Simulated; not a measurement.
Results of PBEsol (PAW) for InPS4 (I-4, No. 82).

Numerical settings: plane-wave cutoff 520 eV, 8×8×8 k mesh, Fermi–Dirac smearing 0.01 eV, scalar-relativistic PAW data made under PBE.

Cell (measured lattice):

```xyz
6
Lattice="-2.8115 2.8115 4.5290 2.8115 -2.8115 4.5290 2.8115 2.8115 -4.5290" Properties=species:S:1:pos:R:3 pbc="T T T"
S      1.7190     1.3433     1.1794
S      1.3433     3.9040    -1.1794
S      1.0925     1.4682     5.7084
S      1.4682    -1.0925     3.3496
In     0.0000     0.0000     0.0000
P      2.8115     0.0000     2.2645
```

**Question.** What does this level give for the band gap, smallest direct gap on the k points sampled and Γ–Γ gap?

**Answer.** 
band gap: 2.35 eV
smallest direct gap on the k points sampled: 2.47 eV
Γ–Γ gap: 2.75 eV

Note: cell and atoms aren't relaxed at this level (largest force component 0.19 eV/Å, pressure 0.8 GPa).

Spin–orbit coupling is not included.

Computed values are for the static lattice.

The program is a code for electronic structure.
